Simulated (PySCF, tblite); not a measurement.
# C4H8O: protonation, part 3 of 4

tblite 0.8.0 and PySCF 2.14.0. Atoms count from 0.

### Step 21. Protonation: OPBE/def2-TZVP

This step combines the energies above: geometries from PBE0-D3(BJ)/def2-SVP, zero-point and thermal terms from GFN2-xTB.

The job: settings as JSON, then the geometry in Å.

```
{"job": {"kind": "pa", "geom": {"xc": "PBE0", "basis": "def2-SVP", "d3": "d3bj", "grid": 1}, "level": {"xc": "OPBE", "basis": "def2-TZVP"}}, "charge": 0, "multiplicity": 1}
C     -1.315284     0.466982     0.922048
C     -0.644914    -0.617171     0.091024
C      0.877675    -0.612290     0.209686
C      1.506065     0.618114    -0.384758
O      2.358728     1.283550     0.137136
H     -2.409961     0.432216     0.817649
H     -1.076579     0.353049     1.991145
H     -0.985592     1.474317     0.620726
H     -0.924196    -0.501781    -0.971222
H     -1.021993    -1.607601     0.390990
H      1.215484    -0.700684     1.254040
H      1.293799    -1.472287    -0.347043
H      1.116133     0.885163    -1.406017
```

Output (the driver's rows laid out field by field):

```text
protonation site by site, OPBE/def2-TZVP // PBE0-D3(BJ)/def2-SVP

row 1
  formula                 C4H9O
  charge                  1
  multiplicity            1
  smiles                  CCCC=[OH+]
  kept                    yes
  pieces                  1
  point_group             C1
  atom                    4
  element                 O
  electronic              847.02
  enthalpy                824.36
  free_energy             792.74
  share_gas               1.0
```

Run time: 39 s. Hardware: 1 thread of AMD EPYC 7B13, shared host; peak memory 0.5 GiB.

Energy given off on adding a proton (kJ/mol, gas phase, 298 K for the thermal columns):

| site | product | electronic | enthalpy | free energy |
| --- | --- | --- | --- | --- |
| O4 | CCCC=[OH+] | 847.0 | 824.4 | 792.7 |

### Step 22. Single point (C₄H₈O): M06-2X/def2-TZVP

Geometry: PBE0-D3(BJ)/def2-SVP.

The job, as its differences from that of step 21:

```diff
@@ -1,2 +1,2 @@
-{"job": {"kind": "pa", "geom": {"xc": "PBE0", "basis": "def2-SVP", "d3": "d3bj", "grid": 1}, "level": {"xc": "OPBE", "basis": "def2-TZVP"}}, "charge": 0, "multiplicity": 1}
+{"job": {"kind": "sp", "xc": "M06-2X", "basis": "def2-TZVP", "grid": 3}, "charge": 0, "multiplicity": 1}
 C     -1.315284     0.466982     0.922048
```

The program printed:

```text
coarse grid: 45680 points
cycle   1  E = -232.3141519090  dE =  6.531e-01  |g| = 7.410e-01  |ddm| = 2.463e+00
cycle   2  E = -232.1539527537  dE =  1.602e-01  |g| = 1.238e+00  |ddm| = 1.979e+00
cycle   3  E = -232.4306258050  dE = -2.767e-01  |g| = 6.985e-02  |ddm| = 1.449e+00
cycle   4  E = -232.4315903897  dE = -9.646e-04  |g| = 4.630e-02  |ddm| = 8.882e-02
cycle   5  E = -232.4321055331  dE = -5.151e-04  |g| = 8.273e-03  |ddm| = 4.299e-02
cycle   6  E = -232.4321241425  dE = -1.861e-05  |g| = 2.821e-03  |ddm| = 1.718e-02
cycle   7  E = -232.4321261195  dE = -1.977e-06  |g| = 1.107e-03  |ddm| = 7.051e-03
final grid: 149024 points
cycle   8  E = -232.4332084465  dE = -6.981e-06  |g| = 2.063e-03  |ddm| = 1.199e-02
cycle   9  E = -232.4332081126  dE =  3.340e-07  |g| = 2.652e-03  |ddm| = 2.507e-03
cycle  10  E = -232.4332094029  dE = -1.290e-06  |g| = 3.478e-04  |ddm| = 1.654e-03
cycle  11  E = -232.4332094252  dE = -2.230e-08  |g| = 1.458e-04  |ddm| = 3.329e-04
cycle  12  E = -232.4332094298  dE = -4.676e-09  |g| = 1.595e-05  |ddm| = 1.764e-04
converged SCF energy = -232.4332094298
```

Wall time 17 s (1 thread of AMD EPYC 7B13, shared host); peak memory 0.65 GiB.

### Step 23. Single point (C₄H₉O+): M06-2X/def2-TZVP

Geometry: PBE0-D3(BJ)/def2-SVP.

The job: settings as JSON, then the geometry in Å.

```
{"job": {"kind": "sp", "xc": "M06-2X", "basis": "def2-TZVP", "grid": 3}, "charge": 1, "multiplicity": 1}
C     -1.383427     0.490986     0.826382
C     -0.736170    -0.614883     0.015927
C      0.824795    -0.655766     0.150476
C      1.375806     0.527204    -0.471334
O      1.900250     1.504830     0.125178
H     -2.477791     0.410022     0.758250
H     -1.121982     0.422958     1.894151
H     -1.118389     1.498535     0.465687
H     -1.007397    -0.546414    -1.049677
H     -1.072259    -1.606102     0.355493
H      1.126236    -0.748892     1.206381
H      1.190350    -1.528895    -0.419919
H      1.316990     0.676762    -1.561329
H      1.963709     1.396555     1.096652
```

The program printed:

```text
coarse grid: 48152 points
cycle   1  E = -232.6704053366  dE =  1.011e+00  |g| = 5.575e-01  |ddm| = 2.469e+00
cycle   2  E = -232.6664945748  dE =  3.911e-03  |g| = 6.484e-01  |ddm| = 8.697e-01
cycle   3  E = -232.7431115526  dE = -7.662e-02  |g| = 8.797e-02  |ddm| = 3.392e-01
cycle   4  E = -232.7442847261  dE = -1.173e-03  |g| = 3.866e-02  |ddm| = 6.514e-02
cycle   5  E = -232.7445778239  dE = -2.931e-04  |g| = 6.163e-03  |ddm| = 3.067e-02
cycle   6  E = -232.7445867335  dE = -8.910e-06  |g| = 2.326e-03  |ddm| = 6.130e-03
final grid: 158832 points
cycle   7  E = -232.7455089710  dE = -6.125e-06  |g| = 2.509e-03  |ddm| = 1.087e-02
cycle   8  E = -232.7455084929  dE =  4.782e-07  |g| = 3.137e-03  |ddm| = 3.102e-03
cycle   9  E = -232.7455103506  dE = -1.858e-06  |g| = 2.623e-04  |ddm| = 1.575e-03
cycle  10  E = -232.7455103638  dE = -1.317e-08  |g| = 1.265e-04  |ddm| = 2.086e-04
cycle  11  E = -232.7455103671  dE = -3.346e-09  |g| = 2.539e-05  |ddm| = 1.145e-04
converged SCF energy = -232.7455103671
```

It took 19 s on 1 thread of AMD EPYC 7B13, shared host; peak memory 0.68 GiB.

### Step 24. Protonation: M06-2X/def2-TZVP

This step combines the energies above: geometries from PBE0-D3(BJ)/def2-SVP, zero-point and thermal terms from GFN2-xTB.

The job: settings as JSON, then the geometry in Å.

```
{"job": {"kind": "pa", "geom": {"xc": "PBE0", "basis": "def2-SVP", "d3": "d3bj", "grid": 1}, "level": {"xc": "M06-2X", "basis": "def2-TZVP", "grid": 3}}, "charge": 0, "multiplicity": 1}
C     -1.315284     0.466982     0.922048
C     -0.644914    -0.617171     0.091024
C      0.877675    -0.612290     0.209686
C      1.506065     0.618114    -0.384758
O      2.358728     1.283550     0.137136
H     -2.409961     0.432216     0.817649
H     -1.076579     0.353049     1.991145
H     -0.985592     1.474317     0.620726
H     -0.924196    -0.501781    -0.971222
H     -1.021993    -1.607601     0.390990
H      1.215484    -0.700684     1.254040
H      1.293799    -1.472287    -0.347043
H      1.116133     0.885163    -1.406017
```

Output (the driver's rows laid out field by field):

```text
protonation site by site, M06-2X/def2-TZVP // PBE0-D3(BJ)/def2-SVP

row 1
  formula                 C4H9O
  charge                  1
  multiplicity            1
  smiles                  CCCC=[OH+]
  kept                    yes
  pieces                  1
  point_group             C1
  atom                    4
  element                 O
  electronic              819.95
  enthalpy                797.29
  free_energy             765.67
  share_gas               1.0
```

It took 35 s on 1 thread of AMD EPYC 7B13, shared host; peak memory 0.68 GiB.

Energy given off on adding a proton (kJ/mol, gas phase, 298 K for the thermal columns):

| site | product | electronic | enthalpy | free energy |
| --- | --- | --- | --- | --- |
| O4 | CCCC=[OH+] | 820.0 | 797.3 | 765.7 |

### Step 25. Single point (C4H8O): PBE0-D3(BJ)/6-31+G*

Geometry: PBE0-D3(BJ)/def2-SVP.

The job, as its differences from that of step 24:

```diff
@@ -1,2 +1,2 @@
-{"job": {"kind": "pa", "geom": {"xc": "PBE0", "basis": "def2-SVP", "d3": "d3bj", "grid": 1}, "level": {"xc": "M06-2X", "basis": "def2-TZVP", "grid": 3}}, "charge": 0, "multiplicity": 1}
+{"job": {"kind": "sp", "xc": "PBE0", "basis": "6-31+G*", "d3": "d3bj", "grid": 2}, "charge": 0, "multiplicity": 1}
 C     -1.315284     0.466982     0.922048
```

The program printed:

```text
coarse grid: 10392 points
cycle   1  E = -232.1189104405  dE =  4.683e-01  |g| = 7.327e-01  |ddm| = 3.153e+00
cycle   2  E = -231.7653981940  dE =  3.535e-01  |g| = 1.519e+00  |ddm| = 2.998e+00
cycle   3  E = -232.2317033765  dE = -4.663e-01  |g| = 1.442e-01  |ddm| = 2.520e+00
cycle   4  E = -232.2363902842  dE = -4.687e-03  |g| = 5.407e-02  |ddm| = 2.041e-01
cycle   5  E = -232.2370854131  dE = -6.951e-04  |g| = 7.385e-03  |ddm| = 6.421e-02
cycle   6  E = -232.2370965813  dE = -1.117e-05  |g| = 2.647e-03  |ddm| = 1.112e-02
cycle   7  E = -232.2370980859  dE = -1.505e-06  |g| = 7.421e-04  |ddm| = 4.136e-03
final grid: 99016 points
cycle   8  E = -232.1923372333  dE = -9.366e-06  |g| = 1.091e-02  |ddm| = 4.249e-02
cycle   9  E = -232.1922781879  dE =  5.905e-05  |g| = 2.035e-02  |ddm| = 2.618e-02
cycle  10  E = -232.1923626377  dE = -8.445e-05  |g| = 2.300e-03  |ddm| = 1.813e-02
cycle  11  E = -232.1923638303  dE = -1.193e-06  |g| = 1.371e-04  |ddm| = 2.435e-03
cycle  12  E = -232.1923638344  dE = -4.124e-09  |g| = 5.229e-05  |ddm| = 2.881e-04
converged SCF energy = -232.1923638344
```

It took 3.5 s on 1 thread of AMD EPYC 7B13, shared host; peak memory 0.53 GiB.

### Step 26. Single point (C4H9O+): PBE0-D3(BJ)/6-31+G*

Geometry: PBE0-D3(BJ)/def2-SVP.

The job: settings as JSON, then the geometry in Å.

```
{"job": {"kind": "sp", "xc": "PBE0", "basis": "6-31+G*", "d3": "d3bj", "grid": 2}, "charge": 1, "multiplicity": 1}
C     -1.383427     0.490986     0.826382
C     -0.736170    -0.614883     0.015927
C      0.824795    -0.655766     0.150476
C      1.375806     0.527204    -0.471334
O      1.900250     1.504830     0.125178
H     -2.477791     0.410022     0.758250
H     -1.121982     0.422958     1.894151
H     -1.118389     1.498535     0.465687
H     -1.007397    -0.546414    -1.049677
H     -1.072259    -1.606102     0.355493
H      1.126236    -0.748892     1.206381
H      1.190350    -1.528895    -0.419919
H      1.316990     0.676762    -1.561329
H      1.963709     1.396555     1.096652
```

The program printed:

```text
coarse grid: 11016 points
cycle   1  E = -232.4809379897  dE =  7.892e-01  |g| = 5.320e-01  |ddm| = 3.274e+00
cycle   2  E = -232.4174517915  dE =  6.349e-02  |g| = 7.952e-01  |ddm| = 1.420e+00
cycle   3  E = -232.5454595252  dE = -1.280e-01  |g| = 1.061e-01  |ddm| = 6.655e-01
cycle   4  E = -232.5474650781  dE = -2.006e-03  |g| = 4.426e-02  |ddm| = 1.402e-01
cycle   5  E = -232.5479099867  dE = -4.449e-04  |g| = 7.631e-03  |ddm| = 4.590e-02
cycle   6  E = -232.5479230460  dE = -1.306e-05  |g| = 2.512e-03  |ddm| = 1.098e-02
cycle   7  E = -232.5479245325  dE = -1.487e-06  |g| = 4.348e-04  |ddm| = 2.528e-03
final grid: 104392 points
cycle   8  E = -232.5016821305  dE = -1.874e-05  |g| = 9.030e-03  |ddm| = 3.659e-02
cycle   9  E = -232.5016595914  dE =  2.254e-05  |g| = 1.381e-02  |ddm| = 1.972e-02
cycle  10  E = -232.5017011805  dE = -4.159e-05  |g| = 1.812e-03  |ddm| = 1.171e-02
cycle  11  E = -232.5017018454  dE = -6.649e-07  |g| = 1.481e-04  |ddm| = 1.430e-03
cycle  12  E = -232.5017018498  dE = -4.377e-09  |g| = 7.356e-05  |ddm| = 2.568e-04
converged SCF energy = -232.5017018498
```

It took 4.1 s on 1 thread of AMD EPYC 7B13, shared host; peak memory 0.54 GiB.

### Step 27. Protonation: PBE0-D3(BJ)/6-31+G*

This step combines the energies above: geometries from PBE0-D3(BJ)/def2-SVP, zero-point and thermal terms from GFN2-xTB.

The job: settings as JSON, then the geometry in Å.

```
{"job": {"kind": "pa", "geom": {"xc": "PBE0", "basis": "def2-SVP", "d3": "d3bj", "grid": 1}, "level": {"xc": "PBE0", "basis": "6-31+G*", "d3": "d3bj"}}, "charge": 0, "multiplicity": 1}
C     -1.315284     0.466982     0.922048
C     -0.644914    -0.617171     0.091024
C      0.877675    -0.612290     0.209686
C      1.506065     0.618114    -0.384758
O      2.358728     1.283550     0.137136
H     -2.409961     0.432216     0.817649
H     -1.076579     0.353049     1.991145
H     -0.985592     1.474317     0.620726
H     -0.924196    -0.501781    -0.971222
H     -1.021993    -1.607601     0.390990
H      1.215484    -0.700684     1.254040
H      1.293799    -1.472287    -0.347043
H      1.116133     0.885163    -1.406017
```

Output (the driver's rows laid out field by field):

```text
protonation site by site, PBE0-D3(BJ)/6-31+G* // PBE0-D3(BJ)/def2-SVP

row 1
  formula                 C4H9O
  charge                  1
  multiplicity            1
  smiles                  CCCC=[OH+]
  kept                    yes
  pieces                  1
  point_group             C1
  atom                    4
  element                 O
  electronic              812.17
  enthalpy                789.51
  free_energy             757.89
  share_gas               1.0
```

Wall time 7.8 s (1 thread of AMD EPYC 7B13, shared host); peak memory 0.54 GiB.

Energy given off on adding a proton (kJ/mol, gas phase, 298 K for the thermal columns):

| site | product | electronic | enthalpy | free energy |
| --- | --- | --- | --- | --- |
| O4 | CCCC=[OH+] | 812.2 | 789.5 | 757.9 |

### Step 28. Single point (C4H8O): PBE0-D3(BJ)/aug-cc-pVDZ

Geometry: PBE0-D3(BJ)/def2-SVP.

The job, as its differences from that of step 27:

```diff
@@ -1,2 +1,2 @@
-{"job": {"kind": "pa", "geom": {"xc": "PBE0", "basis": "def2-SVP", "d3": "d3bj", "grid": 1}, "level": {"xc": "PBE0", "basis": "6-31+G*", "d3": "d3bj"}}, "charge": 0, "multiplicity": 1}
+{"job": {"kind": "sp", "xc": "PBE0", "basis": "aug-cc-pVDZ", "d3": "d3bj", "grid": 2}, "charge": 0, "multiplicity": 1}
 C     -1.315284     0.466982     0.922048
```

The program printed:

```text
coarse grid: 10392 points
cycle   1  E = -232.0916643783  dE =  4.801e-01  |g| = 7.412e-01  |ddm| = 7.777e+00
cycle   2  E = -231.7196690151  dE =  3.720e-01  |g| = 1.553e+00  |ddm| = 2.883e+00
cycle   3  E = -232.2055195478  dE = -4.859e-01  |g| = 1.439e-01  |ddm| = 1.974e+00
cycle   4  E = -232.2100784406  dE = -4.559e-03  |g| = 5.818e-02  |ddm| = 3.584e-01
cycle   5  E = -232.2108901930  dE = -8.118e-04  |g| = 8.472e-03  |ddm| = 1.144e-01
cycle   6  E = -232.2109057999  dE = -1.561e-05  |g| = 2.823e-03  |ddm| = 2.063e-02
cycle   7  E = -232.2109074767  dE = -1.677e-06  |g| = 8.202e-04  |ddm| = 5.188e-03
final grid: 99016 points
cycle   8  E = -232.2169988973  dE = -1.597e-05  |g| = 1.082e-02  |ddm| = 1.654e-01
cycle   9  E = -232.2169412894  dE =  5.761e-05  |g| = 2.011e-02  |ddm| = 4.593e-02
cycle  10  E = -232.2170235518  dE = -8.226e-05  |g| = 2.344e-03  |ddm| = 2.592e-02
cycle  11  E = -232.2170247654  dE = -1.214e-06  |g| = 1.675e-04  |ddm| = 3.834e-03
cycle  12  E = -232.2170247721  dE = -6.723e-09  |g| = 6.291e-05  |ddm| = 4.938e-04
converged SCF energy = -232.2170247721
```

It took 8.1 s on 1 thread of AMD EPYC 7B13, shared host; peak memory 0.59 GiB.

### Step 29. Single point (C₄H₉O+): PBE0-D3(BJ)/aug-cc-pVDZ

Geometry: PBE0-D3(BJ)/def2-SVP.

The job: settings as JSON, then the geometry in Å.

```
{"job": {"kind": "sp", "xc": "PBE0", "basis": "aug-cc-pVDZ", "d3": "d3bj", "grid": 2}, "charge": 1, "multiplicity": 1}
C     -1.383427     0.490986     0.826382
C     -0.736170    -0.614883     0.015927
C      0.824795    -0.655766     0.150476
C      1.375806     0.527204    -0.471334
O      1.900250     1.504830     0.125178
H     -2.477791     0.410022     0.758250
H     -1.121982     0.422958     1.894151
H     -1.118389     1.498535     0.465687
H     -1.007397    -0.546414    -1.049677
H     -1.072259    -1.606102     0.355493
H      1.126236    -0.748892     1.206381
H      1.190350    -1.528895    -0.419919
H      1.316990     0.676762    -1.561329
H      1.963709     1.396555     1.096652
```

The program printed:

```text
coarse grid: 11016 points
cycle   1  E = -232.4604186491  dE =  7.972e-01  |g| = 5.417e-01  |ddm| = 8.187e+00
cycle   2  E = -232.3893734283  dE =  7.105e-02  |g| = 8.259e-01  |ddm| = 2.178e+00
cycle   3  E = -232.5263735843  dE = -1.370e-01  |g| = 1.063e-01  |ddm| = 1.282e+00
cycle   4  E = -232.5284151792  dE = -2.042e-03  |g| = 4.341e-02  |ddm| = 2.252e-01
cycle   5  E = -232.5288382212  dE = -4.230e-04  |g| = 8.841e-03  |ddm| = 8.410e-02
cycle   6  E = -232.5288561747  dE = -1.795e-05  |g| = 2.533e-03  |ddm| = 2.029e-02
cycle   7  E = -232.5288576597  dE = -1.485e-06  |g| = 5.168e-04  |ddm| = 5.539e-03
final grid: 104392 points
cycle   8  E = -232.5336264175  dE = -2.476e-05  |g| = 9.093e-03  |ddm| = 1.855e-01
cycle   9  E = -232.5336039239  dE =  2.249e-05  |g| = 1.380e-02  |ddm| = 4.231e-02
cycle  10  E = -232.5336454792  dE = -4.156e-05  |g| = 1.853e-03  |ddm| = 2.193e-02
cycle  11  E = -232.5336461571  dE = -6.778e-07  |g| = 1.682e-04  |ddm| = 2.905e-03
cycle  12  E = -232.5336461632  dE = -6.076e-09  |g| = 8.061e-05  |ddm| = 4.862e-04
converged SCF energy = -232.5336461632
```

It took 8.1 s on 1 thread of AMD EPYC 7B13, shared host; peak memory 0.61 GiB.

### Step 30. Protonation: PBE0-D3(BJ)/aug-cc-pVDZ

This step combines the energies above: geometries from PBE0-D3(BJ)/def2-SVP, zero-point and thermal terms from GFN2-xTB.

The job: settings as JSON, then the geometry in Å.

```
{"job": {"kind": "pa", "geom": {"xc": "PBE0", "basis": "def2-SVP", "d3": "d3bj", "grid": 1}, "level": {"xc": "PBE0", "basis": "aug-cc-pVDZ", "d3": "d3bj"}}, "charge": 0, "multiplicity": 1}
C     -1.315284     0.466982     0.922048
C     -0.644914    -0.617171     0.091024
C      0.877675    -0.612290     0.209686
C      1.506065     0.618114    -0.384758
O      2.358728     1.283550     0.137136
H     -2.409961     0.432216     0.817649
H     -1.076579     0.353049     1.991145
H     -0.985592     1.474317     0.620726
H     -0.924196    -0.501781    -0.971222
H     -1.021993    -1.607601     0.390990
H      1.215484    -0.700684     1.254040
H      1.293799    -1.472287    -0.347043
H      1.116133     0.885163    -1.406017
```

Output (the driver's rows laid out field by field):

```text
protonation site by site, PBE0-D3(BJ)/aug-cc-pVDZ // PBE0-D3(BJ)/def2-SVP

row 1
  formula                 C4H9O
  charge                  1
  multiplicity            1
  smiles                  CCCC=[OH+]
  kept                    yes
  pieces                  1
  point_group             C1
  atom                    4
  element                 O
  electronic              831.29
  enthalpy                808.63
  free_energy             777.02
  share_gas               1.0
```

Wall time 16 s (1 thread of AMD EPYC 7B13, shared host); peak memory 0.61 GiB.

Energy given off on adding a proton (kJ/mol, gas phase, 298 K for the thermal columns):

| site | product | electronic | enthalpy | free energy |
| --- | --- | --- | --- | --- |
| O4 | CCCC=[OH+] | 831.3 | 808.6 | 777.0 |

### Step 31. Single point (C4H8O): PBE0-D3(BJ)/ma-def2-TZVP

Geometry: PBE0-D3(BJ)/def2-SVP.

The job, as its differences from that of step 30:

```diff
@@ -1,2 +1,2 @@
-{"job": {"kind": "pa", "geom": {"xc": "PBE0", "basis": "def2-SVP", "d3": "d3bj", "grid": 1}, "level": {"xc": "PBE0", "basis": "aug-cc-pVDZ", "d3": "d3bj"}}, "charge": 0, "multiplicity": 1}
+{"job": {"kind": "sp", "xc": "PBE0", "basis": "ma-def2-TZVP", "d3": "d3bj", "grid": 2}, "charge": 0, "multiplicity": 1}
 C     -1.315284     0.466982     0.922048
```

The program printed:

```text
coarse grid: 10392 points
cycle   1  E = -232.1603841520  dE =  4.545e-01  |g| = 7.810e-01  |ddm| = 2.431e+00
cycle   2  E = -231.7641431522  dE =  3.962e-01  |g| = 1.629e+00  |ddm| = 2.191e+00
cycle   3  E = -232.2798103199  dE = -5.157e-01  |g| = 1.557e-01  |ddm| = 1.790e+00
cycle   4  E = -232.2848012645  dE = -4.991e-03  |g| = 6.663e-02  |ddm| = 1.450e-01
cycle   5  E = -232.2858258178  dE = -1.025e-03  |g| = 9.613e-03  |ddm| = 4.928e-02
cycle   6  E = -232.2858447696  dE = -1.895e-05  |g| = 3.170e-03  |ddm| = 1.075e-02
cycle   7  E = -232.2858467969  dE = -2.027e-06  |g| = 9.229e-04  |ddm| = 3.156e-03
final grid: 99016 points
cycle   8  E = -232.2764472529  dE = -4.424e-05  |g| = 1.124e-02  |ddm| = 8.166e-02
cycle   9  E = -232.2763856078  dE =  6.165e-05  |g| = 2.122e-02  |ddm| = 1.798e-02
cycle  10  E = -232.2764712894  dE = -8.568e-05  |g| = 2.261e-03  |ddm| = 1.258e-02
cycle  11  E = -232.2764723355  dE = -1.046e-06  |g| = 2.660e-04  |ddm| = 1.647e-03
cycle  12  E = -232.2764723525  dE = -1.694e-08  |g| = 7.258e-05  |ddm| = 3.169e-04
cycle  13  E = -232.2764723537  dE = -1.166e-09  |g| = 2.180e-05  |ddm| = 8.738e-05
converged SCF energy = -232.2764723537
```

Wall time 9.5 s (1 thread of AMD EPYC 7B13, shared host); peak memory 0.64 GiB.

### Step 32. Single point (C₄H₉O+): PBE0-D3(BJ)/ma-def2-TZVP

Geometry: PBE0-D3(BJ)/def2-SVP.

The job: settings as JSON, then the geometry in Å.

```
{"job": {"kind": "sp", "xc": "PBE0", "basis": "ma-def2-TZVP", "d3": "d3bj", "grid": 2}, "charge": 1, "multiplicity": 1}
C     -1.383427     0.490986     0.826382
C     -0.736170    -0.614883     0.015927
C      0.824795    -0.655766     0.150476
C      1.375806     0.527204    -0.471334
O      1.900250     1.504830     0.125178
H     -2.477791     0.410022     0.758250
H     -1.121982     0.422958     1.894151
H     -1.118389     1.498535     0.465687
H     -1.007397    -0.546414    -1.049677
H     -1.072259    -1.606102     0.355493
H      1.126236    -0.748892     1.206381
H      1.190350    -1.528895    -0.419919
H      1.316990     0.676762    -1.561329
H      1.963709     1.396555     1.096652
```

The program printed:

```text
coarse grid: 11016 points
cycle   1  E = -232.5329479025  dE =  7.679e-01  |g| = 5.705e-01  |ddm| = 2.512e+00
cycle   2  E = -232.4546463654  dE =  7.830e-02  |g| = 8.796e-01  |ddm| = 1.163e+00
cycle   3  E = -232.6011476233  dE = -1.465e-01  |g| = 1.127e-01  |ddm| = 5.348e-01
cycle   4  E = -232.6032834250  dE = -2.136e-03  |g| = 4.935e-02  |ddm| = 1.146e-01
cycle   5  E = -232.6038007972  dE = -5.174e-04  |g| = 9.800e-03  |ddm| = 3.698e-02
cycle   6  E = -232.6038215791  dE = -2.078e-05  |g| = 2.779e-03  |ddm| = 1.062e-02
cycle   7  E = -232.6038232656  dE = -1.686e-06  |g| = 5.949e-04  |ddm| = 1.912e-03
final grid: 104392 points
cycle   8  E = -232.5926887681  dE = -5.709e-05  |g| = 9.169e-03  |ddm| = 7.847e-02
cycle   9  E = -232.5926663270  dE =  2.244e-05  |g| = 1.401e-02  |ddm| = 1.387e-02
cycle  10  E = -232.5927062667  dE = -3.994e-05  |g| = 1.858e-03  |ddm| = 8.191e-03
cycle  11  E = -232.5927068831  dE = -6.164e-07  |g| = 2.611e-04  |ddm| = 1.153e-03
cycle  12  E = -232.5927068981  dE = -1.495e-08  |g| = 9.443e-05  |ddm| = 2.748e-04
cycle  13  E = -232.5927069000  dE = -1.925e-09  |g| = 2.768e-05  |ddm| = 9.147e-05
converged SCF energy = -232.5927069000
```

Run time: 10 s. Hardware: 1 thread of AMD EPYC 7B13, shared host; peak memory 0.65 GiB.

[end of part 3 of 4]
